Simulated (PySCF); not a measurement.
Gas-phase reaction: AlCH3 + CH3CO (acetyl) + 2 C4H8 (1-butene) ⇌ Al(CH3)2OH + 3 C3H5 (allyl)

Computed with PySCF and rigid-rotor harmonic-oscillator thermochemistry at 1 bar. † marks an energy on the PBE0/def2-TZVP geometry and frequencies. Open shells (unrestricted): CH3CO (acetyl) (multiplicity 2), C3H5 (allyl) (multiplicity 2); the rest are closed-shell singlets. AlCH3, Al(CH3)2OH: computed as isolated molecules; such fragments, hydroxides, amides, oligomers or adducts are transient or little studied in the gas. Warning, spin contamination: C3H5 (allyl) (HF/def2-TZVP†).

LDA/def2-TZVP† gives ΔH°(298 K) = 6 kJ.

**Question.** What do HF/def2-TZVP†, M06-2X/def2-TZVP†, r2SCAN/def2-TZVP† give?

**Answer.** HF/def2-TZVP†: -193 kJ; M06-2X/def2-TZVP†: -28 kJ; r2SCAN/def2-TZVP†: -111 kJ. For scale, ΔH°(298 K) is 6 kJ at this level, -28 kJ at ωB97M-V/def2-TZVP†, and runs from -193 to 73 kJ over the 18 levels computed.
